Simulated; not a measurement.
Debugging the interaction energy of a dimer with the counterpoise correction of ClH (the DFT code, driven from Python).

The script, `dimer.py`:
```python
"""Binding of a ClH dimer at a trial geometry."""

import dft

BASIS = "aug-cc-pVDZ"
FUNCTIONAL = "PBE"

FIRST = [
    ("H", (0.0, 0.0, -0.645)),
    ("Cl", (0.0, 0.0, 0.645)),
]
SECOND = [
    ("H", (3.9041, 0.4541, 0.4608)),
    ("Cl", (2.9625, 0.9377, 1.1981)),
]

def energy(atoms, ghosts=()):
    molecule = dft.Crystal.molecule()
    for symbol, xyz in atoms:
        molecule = molecule.atom(symbol, xyz)
    calc = (
        molecule.calculation()
        .basis(gaussian=BASIS)
        .functional(FUNCTIONAL)
    )
    deck = calc.input()
    if ghosts:
        deck = deck.set(dft.key.basis.gaussian.ghost_atoms, [{"symbol": s, "position_ang": list(xyz)} for s, xyz in ghosts])
    return dft.Session.from_dict(deck).execute().report["free_energy_ev"]

# ghost atoms carry the functions of the partner
both = energy(FIRST + SECOND)
alone = energy(FIRST) + energy(SECOND)
ghosted = energy(FIRST, SECOND) + energy(SECOND, FIRST)
print(f"dimer {both:.6f} eV")
print(f"interaction, uncorrected   {96.485332 * (both - alone):8.3f} kJ/mol")
print(f"interaction, counterpoise  {96.485332 * (both - ghosted):8.3f} kJ/mol")
print(f"basis-set superposition    {96.485332 * (alone - ghosted):8.3f} kJ/mol")
```

```console
$ python dimer.py
Traceback (most recent call last):
  File "dimer.py", line 32, in <module>
    both = energy(FIRST + SECOND)
  File "dimer.py", line 29, in energy
    return dft.Session.from_dict(deck).execute().report["free_energy_ev"]
           ^^^^^^^^^^^^^^^^^^^^^^^^^^^^^^^^^^^^^^
  ...
AttributeError: 'dft.Session' object has no attribute 'execute'
```
(Library frames cut from the traceback.)

What is wrong, and how is it mended?

The fault: a session has to be planned before it's executed. Mended:

```diff
--- before
+++ after
@@ -28,3 +28,3 @@
         deck = deck.set(dft.key.basis.gaussian.ghost_atoms, [{"symbol": s, "position_ang": list(xyz)} for s, xyz in ghosts])
-    return dft.Session.from_dict(deck).execute().report["free_energy_ev"]
+    return dft.Session.from_dict(deck).plan().execute().report["free_energy_ev"]
```

The mended script runs so:

```console
$ python dimer.py
dimer -25068.008424 eV
interaction, uncorrected     13.273 kJ/mol
interaction, counterpoise    13.655 kJ/mol
basis-set superposition       0.382 kJ/mol
```

Notes:
- Total energies depend on the basis set; only differences at equal settings carry meaning.
- The dimer is a generated trial pose of unrelaxed monomers, not a minimum, so the figure is no binding energy, and the basis set is small.
- This level lacks the dispersion part of the attraction (electrostatics and induction are there), which can decide the sign where the interaction is weak.
- Timing: 3.4 s on 1 thread of Arm Neoverse V1 (shared host), peak memory 0.16 GiB.

(Lines on the test bed's own set-up are left out of the output.)
